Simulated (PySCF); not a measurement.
C3H7NO2.
Structure used (PBE0-D3(BJ)/def2-SVP), in Å, numbered top down from 1:
```
atom  x, y, z in Å
C1    -1.393    0.284    0.561
C2    -0.422   -0.791    0.099
C3     0.692   -0.267   -0.780
N4     1.598    0.688   -0.056
O5     1.792    0.491    1.121
O6     2.098    1.568   -0.715
H7    -2.211   -0.154    1.150
H8    -1.842    0.817   -0.293
H9    -0.888    1.025    1.199
H10   -0.952   -1.564   -0.481
H11    0.029   -1.298    0.966
H12    0.336    0.283   -1.660
H13    1.360   -1.073   -1.120
```

All values: B3LYP/def2-SVPD (PySCF, non-relativistic), on one gas-phase PBE0-D3(BJ)/def2-SVP geometry that isn't relaxed in the solvent. The solvent is an IEF-PCM continuum (Bondi radii, 1.10 Å for H, scaled by 1.2). Specific hydrogen bonds and non-electrostatic terms are outside this model.

Gas phase at B3LYP/def2-SVPD: HOMO -8.48 eV, LUMO -2.25 eV, dipole 3.77 D.

**Question.** What does the continuum do to the energy, the frontier levels and the dipole at B3LYP/def2-SVPD in chloroform and tetrahydrofuran?

**Answer.** 
```csv
solvent,ε,E(solvent) − E(gas) (kcal/mol),polarisation term (kcal/mol),distortion of the solute (kcal/mol),HOMO (eV),LUMO (eV),dipole (D)
chloroform,4.711,-4.56,-5.18,0.62,-8.59,-2.32,4.47
tetrahydrofuran,7.426,-5.24,-6.05,0.81,-8.61,-2.33,4.58
```

The first energy column is the sum of the next two and covers electrostatics alone. From chloroform to tetrahydrofuran the lowering changes by a factor 1.15, Onsager's factor (ε − 1)/(2ε + 1) by 1.14 and ε itself by 1.6.

**Question.** Which radius a makes the point-dipole formula ΔE = −[(ε − 1)/(2ε + 1)]·μ²/a³ give the value in tetrahydrofuran, with the gas-phase dipole?

**Answer.** μ = 1.482 au and |ΔE| = 0.00835 Eh give a = 2.51 Å; the farthest nucleus lies 2.70 Å from the centroid of the nuclei, so such a sphere wouldn't even hold the nuclei. The formula assumes a rigid point dipole at the centre of a sphere.

**Question.** Give the dipole vector in the frame of the coordinates (D, pointing from negative to positive charge), gas and tetrahydrofuran.

**Answer.** Gas (-2.54, -2.43, -1.36), solvent (-2.98, -2.98, -1.79). Its length changes by +22 % and its direction by 2°.

**Question.** How does the static polarisability (B3LYP/def2-SVPD, frozen core, with the continuum's full static response) change?

**Answer.** 
```
         medium  isotropic (au)  principal values (au)  ⟨r²⟩ of the electrons (bohr²)
            gas            55.2       48.8, 54.5, 62.2                          605.5
     chloroform            67.3       58.6, 67.4, 75.8                          605.8
tetrahydrofuran            69.4       60.3, 69.7, 78.3                          605.8
```

The isotropic value in tetrahydrofuran is 1.26 times the gas-phase one; no cavity-field correction is applied. ⟨r²⟩ is taken about the centre of nuclear charge.

The run took 15 s wall on an Intel Xeon Platinum 8375C at 2.90 GHz with one thread, no GPU, shared host, and the process peaked at 0.93 GiB of memory. This is the whole response run at B3LYP/def2-SVPD in tetrahydrofuran, SCF included.
